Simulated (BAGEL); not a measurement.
# C3H5Cl (1-chloro-1-propene(Z)): HF/cc-pVDZ (density fitting with qzvpp-jkfit)

Aim: the energy change on altering one bond length of C3H5Cl (1-chloro-1-propene(Z)) at HF/cc-pVDZ (density fitting with qzvpp-jkfit), from 2 runs. 

The results are computed with BAGEL 1.2.2.

## (1) The molecule

C3H5Cl: 9 atoms, total charge 0, spin state singlet. As SMILES, `C/C=C\Cl`. Geometry: relaxed at GFN2-xTB.

Bond lengths: C1–C2 1.493 Å, C2–C3 1.322 Å, C3–Cl4 1.724 Å, C1–H5 1.089 Å, C1–H6 1.090 Å, C1–H7 1.086 Å, C2–H8 1.080 Å, C3–H9 1.077 Å. Some angles: C1–C2–C3 124.4°, C2–C3–Cl4 122.4°, C1–C2–H8 117.8°, C3–C2–H8 117.9°, C2–C1–H5 110.3°, C2–C1–H6 110.2°, C2–C1–H7 111.1°, C2–C3–H9 124.2°, Cl4–C3–H9 113.4°, H5–C1–H6 107.2°.

## (2) A single-point energy at HF/cc-pVDZ (density fitting with qzvpp-jkfit)

Input file job.json:

```json
{ "bagel" : [

{
  "title" : "molecule",
  "basis" : "cc-pvdz.json",
  "df_basis" : "qzvpp-jkfit",
  "angstrom" : "true",
  "geometry" : [
    { "atom" : "C", "xyz" : [      -0.033910,       0.957710,      -0.614560 ] },
    { "atom" : "C", "xyz" : [       0.580520,      -0.195560,       0.107930 ] },
    { "atom" : "C", "xyz" : [      -0.106820,      -1.136210,       0.733580 ] },
    { "atom" : "Cl", "xyz" : [      -1.830200,      -1.137480,       0.788740 ] },
    { "atom" : "H", "xyz" : [      -0.689930,       0.600050,      -1.407260 ] },
    { "atom" : "H", "xyz" : [      -0.644450,       1.547920,       0.068060 ] },
    { "atom" : "H", "xyz" : [       0.727880,       1.597630,      -1.048940 ] },
    { "atom" : "H", "xyz" : [       1.658250,      -0.265500,       0.119680 ] },
    { "atom" : "H", "xyz" : [       0.338660,      -1.968580,       1.252780 ] }
  ]
},

{ "title" : "hf" },

{ "title" : "print", "file" : "orbitals.molden", "orbitals" : "true" }

]}
```

The basis set cc-pVDZ is read from a file made from the Basis Set Exchange's data (not shown).

Launch:

```sh
$ BAGEL_NUM_THREADS=1 BAGEL job.json > job.out
```

What it wrote:

```text
* using 1 threads per process

  ===============================================================
  ===============================================================

  *** Geometry ***

  { "atom" : "C", "xyz" : [     -0.064081,      1.809810,     -1.161350 ] },
  { "atom" : "C", "xyz" : [      1.097024,     -0.369555,      0.203958 ] },
  { "atom" : "C", "xyz" : [     -0.201861,     -2.147126,      1.386265 ] },
  { "atom" : "Cl", "xyz" : [     -3.458577,     -2.149526,      1.490503 ] },
  { "atom" : "H", "xyz" : [     -1.303779,      1.133930,     -2.659336 ] },
  { "atom" : "H", "xyz" : [     -1.217834,      2.925145,      0.128615 ] },
  { "atom" : "H", "xyz" : [      1.375494,      3.019083,     -1.982209 ] },
  { "atom" : "H", "xyz" : [      3.133638,     -0.501722,      0.226162 ] },
  { "atom" : "H", "xyz" : [      0.639975,     -3.720077,      2.367411 ] },

  Number of auxiliary basis functions:      443

  Since a DF basis is specified, we compute 2- and 3-index integrals:
    o Being stored without compression. Storage requirement is 0.026 GB

  Number of basis functions:       85
  Number of electrons      :       40

    * METHOD: MOLECULE                             0.18

  *** RHF ***

  === Nuclear Repulsion ===
   147.8611517779

      * DIIS with orbital gradients will be used.

  === RHF iteration (cc-pvdz.json) ===
      0       -575.88924239          0.01283264           0.05
      1       -575.98649095          0.00552906           0.04
      2       -576.00047645          0.00169189           0.04
      3       -576.00222833          0.00043054           0.04
      4       -576.00233667          0.00009802           0.04
      5       -576.00234842          0.00004127           0.04
      6       -576.00235049          0.00001411           0.04
      7       -576.00235074          0.00000482           0.04
      8       -576.00235077          0.00000132           0.04
      9       -576.00235077          0.00000063           0.04
     10       -576.00235077          0.00000020           0.05
     11       -576.00235077          0.00000007           0.04
     12       -576.00235077          0.00000002           0.05
     13       -576.00235077          0.00000001           0.05
    * SCF iteration converged.

    * Permanent dipole moment:
           (   -0.662561,    -0.190251,     0.143599) a.u.

    * METHOD: HF                                   0.72

    * METHOD: PRINT                                0.01

  ===============================================================
```

Wall time 1.2 s (1 thread of Intel Xeon 6975P-C (Granite Rapids), shared host); peak memory 0.1 GiB.

## (3) The distorted shape, same level

Input file job.json:

```json
{ "bagel": [

{
  "title": "molecule",
  "basis": "cc-pvdz.json",
  "df_basis": "qzvpp-jkfit",
  "angstrom": "true",
  "geometry": [
    { "atom": "C", "xyz": [    0.294096,    1.136538,   -0.218215 ] },
    { "atom": "C", "xyz": [    0.908526,   -0.016732,    0.504275 ] },
    { "atom": "C", "xyz": [    0.221186,   -0.957382,    1.129925 ] },
    { "atom": "Cl", "xyz": [   -1.502194,   -0.958652,    1.185085 ] },
    { "atom": "H", "xyz": [   -0.689930,    0.600050,   -1.407260 ] },
    { "atom": "H", "xyz": [   -0.316444,    1.726748,    0.464405 ] },
    { "atom": "H", "xyz": [    1.055886,    1.776458,   -0.652595 ] },
    { "atom": "H", "xyz": [    1.986256,   -0.086672,    0.516025 ] },
    { "atom": "H", "xyz": [    0.666666,   -1.789752,    1.649125 ] }
  ]
},
{
  "title": "hf"
},
{
  "title": "print",
  "file": "orbitals.molden",
  "orbitals": "true"
}

]}
```

The basis set cc-pVDZ is read from a file made from the Basis Set Exchange's data (not shown).

Launch:

```sh
$ BAGEL_NUM_THREADS=1 BAGEL job.json > job.out
```

What it wrote:

```text
* using 1 threads per process

  ===============================================================
  ===============================================================

  *** Geometry ***

  { "atom" : "C", "xyz" : [      0.555761,      2.147746,     -0.412367 ] },
  { "atom" : "C", "xyz" : [      1.716865,     -0.031619,      0.952942 ] },
  { "atom" : "C", "xyz" : [      0.417981,     -1.809190,      2.135249 ] },
  { "atom" : "Cl", "xyz" : [     -2.838735,     -1.811590,      2.239486 ] },
  { "atom" : "H", "xyz" : [     -1.303779,      1.133930,     -2.659336 ] },
  { "atom" : "H", "xyz" : [     -0.597992,      3.263081,      0.877598 ] },
  { "atom" : "H", "xyz" : [      1.995335,      3.357019,     -1.233226 ] },
  { "atom" : "H", "xyz" : [      3.753480,     -0.163786,      0.975146 ] },
  { "atom" : "H", "xyz" : [      1.259816,     -3.382141,      3.116395 ] },

  Number of auxiliary basis functions:      443

  Since a DF basis is specified, we compute 2- and 3-index integrals:
    o Being stored without compression. Storage requirement is 0.026 GB

  Number of basis functions:       85
  Number of electrons      :       40

    * METHOD: MOLECULE                             0.14

  *** RHF ***

  === Nuclear Repulsion ===
   146.2689682172

      * DIIS with orbital gradients will be used.

  === RHF iteration (cc-pvdz.json) ===
      0       -575.80701652          0.01225339           0.04
      1       -575.90258921          0.00583536           0.03
      2       -575.91891573          0.00173822           0.04
      3       -575.92102179          0.00037005           0.05
      4       -575.92111870          0.00011031           0.05
      5       -575.92113263          0.00004030           0.05
      6       -575.92113482          0.00001125           0.05
      7       -575.92113501          0.00000333           0.05
      8       -575.92113502          0.00000106           0.04
      9       -575.92113502          0.00000048           0.05
     10       -575.92113502          0.00000016           0.04
     11       -575.92113502          0.00000005           0.05
     12       -575.92113502          0.00000002           0.05
     13       -575.92113502          0.00000001           0.04
    * SCF iteration converged.

    * Permanent dipole moment:
           (   -0.772351,    -0.175547,    -0.095865) a.u.

    * METHOD: HF                                   0.73

    * METHOD: PRINT                                0.01

  ===============================================================
```

Run time: 1.2 s. Hardware: 1 thread of Intel Xeon 6975P-C (Granite Rapids), shared host; peak memory 0.11 GiB.

## (4) What came out

Level: HF/cc-pVDZ (density fitting with qzvpp-jkfit).

| quantity | value |
| --- | --- |
| first shape: total energy | -576.00235 Eh |
| first shape: dipole moment | 1.79 D |
| first shape: HOMO energy | -9.64 eV |
| first shape: LUMO energy | 4.26 eV |
| first shape: HOMO–LUMO gap | 13.90 eV |
| distorted shape: total energy | -575.92114 Eh |
| distorted shape: dipole moment | 2.03 D |
| distorted shape: HOMO energy | -9.53 eV |
| distorted shape: LUMO energy | 2.95 eV |
| distorted shape: HOMO–LUMO gap | 12.48 eV |
| energy change with the C1–H5 bond stretched from 1.089 to 1.634 Å | 2.210 eV |

**Reading.** With the C1–H5 bond stretched from 1.089 to 1.634 Å the energy rises by 2.21 eV (51 kcal/mol). The first shape isn't relaxed at this level, so the change isn't measured from a minimum.
